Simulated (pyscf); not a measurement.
Elementary routes open to H₂C=CH–F (SMILES C=CF) in the gas phase (singlet surface):
A. HC≡CH (SMILES C#C) + HF (SMILES F) (C–H, C–F broken; F–H formed)
B. H₃C–C:–F (SMILES C[C]F) [singlet] (C–H broken; C–H formed)

Optimised with ωB97X-D3(BJ)/def2-SVP in PySCF. MP2 and CC: frozen core, UHF for open shells. ΔMP2 is the change of the MP2 total energy from the triple- to the quadruple-zeta basis.

Rank the routes by free-energy barrier at 900 K, lowest first, for CCSD(T)/def2-TZVPP + ΔMP2(QZVPP) energies (ideal gas, 1 atm, RRHO with modes under 100 cm⁻¹ raised to 100, one conformer, R ln 2 for rigid chiral ones).

B (66.6 kcal/mol), A (71.6 kcal/mol)

Route B is the fastest of these, ahead of the next by 5.1 kcal/mol. The most stable products are those of A (ΔG = -3.7 kcal/mol), whose barrier is 5.1 kcal/mol higher: the kinetic and the thermodynamic product differ. At 298 K B is still the fastest. A: On the product side the descent ends in a complex, 5.3 kcal/mol under the separated species and 50.7 kcal/mol under the saddle at ωB97X-D3(BJ)/def2-TZVP. Only these routes are compared; each barrier is that of the saddle found, and lower ones may exist. The CCSD(T) − MP2 part came from the unnamed code, without density fitting, on the same reference.
